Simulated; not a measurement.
Born–Oppenheimer molecular dynamics of CH₈Si₂ (11 atoms, charge 0, multiplicity 1). It starts at the highest image of a converged band. Of that band: The profile has 2 maxima (images 3, 7) with wells between them (image 4): this band takes more than one step, which may be the mechanism or a detour left from its start path. A structure lower than the last end lies on the path between it and the top, so the climb from that side starts below the end, which may itself be a saddle point or a shallow side well. Neighbouring images differ by up to 2.0 eV, so the band resolves the path poorly. A vibrational analysis at the climbing image gives one clearly imaginary mode, 1150i cm⁻¹: a first-order saddle point.

These are results of RKS B3LYP-D4/def2-SVP, not measurements.

| Item | Value |
| --- | --- |
| ensemble | NVE (velocity Verlet) |
| time step | 0.5 fs |
| steps asked | 200 |
| starting velocities drawn for | 300 K |
| seed | 6894 |

First frame:

```xyz
11
Properties=species:S:1:pos:R:3
Si -0.487 0.401 0.331
H 0.632 0.336 1.373
C 1.770 -0.249 0.476
H 1.828 -1.255 0.909
H 1.973 -0.254 -0.600
H 2.446 0.448 0.990
H -0.097 1.412 -0.711
Si -0.868 -1.667 -0.719
H -0.789 -2.745 0.314
H -2.235 -1.692 -1.321
H 0.124 -1.981 -1.795
```

**Question.** How far do the bonds stretch over the last three quarters of this one trajectory? (Pairs bonded in most of those frames.)

**Answer.** 
| bond | mean (Å) | spread (Å) | shortest | longest |
| --- | --- | --- | --- | --- |
| Si1–H7 | 1.534 | 0.021 | 1.50 | 1.57 |
| Si1–Si8 | 2.401 | 0.062 | 2.30 | 2.47 |
| H2–C3 | 1.139 | 0.103 | 0.98 | 1.34 |
| C3–H4 | 1.102 | 0.020 | 1.07 | 1.15 |
| C3–H5 | 1.102 | 0.019 | 1.06 | 1.14 |
| C3–H6 | 1.102 | 0.010 | 1.08 | 1.13 |
| Si8–H9 | 1.499 | 0.007 | 1.48 | 1.51 |
| Si8–H10 | 1.510 | 0.037 | 1.45 | 1.57 |
| Si8–H11 | 1.496 | 0.007 | 1.48 | 1.51 |

Mean temperature of the second half: 623 K. The conserved energy stayed within 0.41 meV per atom of its start (net change 0.14 meV per atom), so the integration is sound. The kinetic energy rose, since the run started high on the potential surface and went downhill. It ends in pieces (CH4 + H4Si2), so much of that is their flight and rotation, not heat. A run of 0.1 ps of so small a system gives no equilibrium averages. The orbitals stay closed-shell, which can raise the energy where a bond breaks towards radicals; this wasn't checked here.

Time of the run: 5.8 min on 2 threads of Arm Neoverse V1, with other jobs on the host, peak memory 0.17 GiB.
